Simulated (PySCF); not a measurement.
Molecule: 3-methyl-1,4-pentadiene (C=CC(C)C=C, C6H10).

Bonds (- single, = double, # triple, : aromatic): C1=C2, C2-C3, C3-C4, C3-C5, C5=C6. C1 carries H7, H8; C2 carries H9; C3 carries H10; C4 carries H11, H12, H13; C5 carries H14; C6 carries H15, H16. H8, H15 are cis to C3; H7, H16 are trans to C3.

Geometry PBE0-D3(BJ)/def2-SVP throughout; GIAO in PySCF 2.14.0 with density-fitted response routines, gas phase, one conformer, non-relativistic; equivalent atoms averaged; basis pcSseg-1.

For orientation, B97-D gives these absolute shieldings σ: C2/C5 33.2, C1/C6 65.5, C3 131.3, C4 160.7, H9/H14 25.67, H8/H15 26.25, H7/H16 26.32, H10 28.72, H11/H12/H13 30.25 ppm.

A run gave: C2/C5 31.4, C1/C6 63.2, C3 137.9, C4 165.8, H9/H14 25.50, H8/H15 26.02, H7/H16 26.07, H10 28.70, H11/H12/H13 30.18 ppm (absolute shieldings σ).

Question: Which functional was used in that run?
A. KT2
B. LC-wPBE
C. BLYP
D. WP04
E. mPW1PW91

Answer: E. C3 tells them apart best: mPW1PW91 gives 137.9, BLYP gives 125.0, KT2 gives 135.2, WP04 gives 125.6, LC-wPBE gives 146.3 ppm.

Timing: 6 timed runs behind this (inputs of 16 atoms) needed 16 to 28 s of wall time each (median 24 s), on one thread (processor not recorded). Of these: WP04/pcSseg-1 NMR shielding, 16 s; LC-wPBE/pcSseg-1 NMR shielding, 28 s. The times give a sense of scale, and aren't a controlled comparison.
